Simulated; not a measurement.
Compare A (`CNC(C)=O`) with its isomer B (`C=NC(C)O`).

Gas-phase electronic energies from the program, PBE0-D4/def2-TZVP geometries. CCSD(T)/CBS adds triple-zeta CCSD(T) − MP2 to the extrapolated MP2 energy (def2 sets, frozen cores). Functionals use def2-TZVPP. B3LYP here is the variant with VWN-RPA as its local correlation; programs differ in this. Each species was taken in one conformer, which may not be the lowest.

A:

```xyz
12

C    -0.684   -1.702   -0.488
N    -0.091   -0.604    0.229
C     0.066    0.627   -0.319
C     0.704    1.657    0.578
O    -0.279    0.894   -1.453
H    -0.938   -1.339   -1.484
H    -1.594   -2.055    0.003
H     0.013   -2.539   -0.583
H     0.217   -0.748    1.174
H     0.016    2.496    0.687
H     1.604    2.033    0.089
H     0.967    1.279    1.568
```

B:

```xyz
12

C     1.2000   -0.9731   -1.2299
N     0.9953   -0.4110   -0.1246
C    -0.1047    0.5234   -0.0251
C    -1.1779   -0.0674    0.8679
O     0.3849    1.7412    0.4715
H     2.0186   -1.6858   -1.3259
H     0.5901   -0.7835   -2.1234
H    -0.5245    0.7612   -1.0135
H    -0.7521   -0.3307    1.8389
H    -1.9722    0.6659    1.0151
H    -1.6037   -0.9697    0.4235
H     0.9461    1.5295    1.2255
```

Which is lower in electronic energy at CCSD(T)/CBS, and by how much? (An estimate is asked.)

Computed: A, by 25.7 kcal/mol.

Give E(B) − E(A) in kcal/mol with ωB97M-V, B2PLYP, HF/def2-TZVPP, r2SCAN-D4, MP2/def2-TZVPP, CCSD/def2-TZVPP, B3LYP-D4. (Estimate.)

Computed: ωB97M-V 28.1, B2PLYP 28.8, HF/def2-TZVPP 28.6, r2SCAN-D4 31.0, MP2/def2-TZVPP 27.2, CCSD/def2-TZVPP 25.6, B3LYP-D4 29.4. None reverses the order clearly.

Largest T1 diagnostic: 0.014.

In def2-TZVPP, CCSD(T) changes the Hartree–Fock value by −3.1 kcal/mol (the triples alone add −0.1 kcal/mol) and MP2 changes it by −1.4 kcal/mol.

Wall times of runs on species here (12 atoms): PBE0-D4/def2-TZVPP single point (2 runs), 2 to 2.4 s each; B3LYP-D4/def2-TZVPP single point (2 runs), 3.1 to 3.8 s each; r2SCAN-D4/def2-TZVPP single point (2 runs), 3.5 to 4.1 s each; wB97M-V/def2-TZVPP single point (2 runs), 8 to 9.5 s each; PBE0-D4/def2-TZVP relaxation (2 runs), 21 to 37 s each; CCSD(T)/def2-TZVPP single point (2 runs), 2.4 to 2.5 min each. They ran on 4 threads of Arm Neoverse V1 or Arm Neoverse V2. The hosts were shared, and the program was a development build.
